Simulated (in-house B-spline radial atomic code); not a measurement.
## Functionals against NIST's ionisation energies down a group: O to Po

Ionisation energies as differences of self-consistent total energies from an all-electron radial atomic-structure program (B-spline basis): all electrons, radial basis limit, scalar-relativistic (one-electron X2C), spin-polarised at highest spin, spherical densities; exact exchange is averaged over the determinants of each configuration. No spin-orbit coupling, Breit or QED terms. NIST's values run from ground level to ground level, so in open shells the differences also hold multiplet and fine-structure energies that spherical high-spin averages miss. For p electrons of heavy elements the spin-orbit part alone reaches an electronvolt or more. Columns give computed minus NIST, in eV; a star marks a semi-empirical value. Species are left out where the tabulated value is theory, is uncertain by more than 0.12 eV, or (13 ions, such as In⁴⁺, Te⁴⁺ and Bi⁴⁺) lies off its series for all methods alike, which flatters the means a little.

```json
{"species": "O", "shell": "2p", "NIST (eV)": "13.62", "Hartree-Fock": "-1.75", "LDA VWN5": "+0.27", "TPSS": "-0.29", "B3LYP": "+0.28", "HSE06": "-0.07", "AM05": "-0.13"}
{"species": "S", "shell": "3p", "NIST (eV)": "10.36", "Hartree-Fock": "-1.33", "LDA VWN5": "+0.17", "TPSS": "-0.22", "B3LYP": "+0.09", "HSE06": "-0.13", "AM05": "-0.13"}
{"species": "Se", "shell": "4p", "NIST (eV)": "9.75", "Hartree-Fock": "-1.38", "LDA VWN5": "+0.14", "TPSS": "-0.31", "B3LYP": "+0.03", "HSE06": "-0.16", "AM05": "-0.26"}
{"species": "Te", "shell": "5p", "NIST (eV)": "9.01", "Hartree-Fock": "-1.45", "LDA VWN5": "+0.02", "TPSS": "-0.43", "B3LYP": "-0.12", "HSE06": "-0.28", "AM05": "-0.40"}
{"species": "Po", "shell": "6p", "NIST (eV)": "8.42", "Hartree-Fock": "-1.29", "LDA VWN5": "+0.23", "TPSS": "-0.25", "B3LYP": "+0.08", "HSE06": "-0.12", "AM05": "-0.22"}
```

Question: How do the methods rank, and which species is hardest?

Answer: Mean absolute (signed) differences: B3LYP 0.12 (+0.07) eV; HSE06 0.15 (-0.15) eV; LDA VWN5 0.17 (+0.17) eV; AM05 0.23 (-0.23) eV; TPSS 0.30 (-0.30) eV; Hartree-Fock 1.44 (-1.44) eV. For S, which loses a 3p electron, the nearest method is off by +0.09 eV, the largest such miss. Hartree-Fock comes too low mainly by the correlation energy of the removed electron.

Run times: 30 timed runs behind this took 0.17 to 5.7 s of wall time each (median 0.54 s), on one thread (processor not recorded).
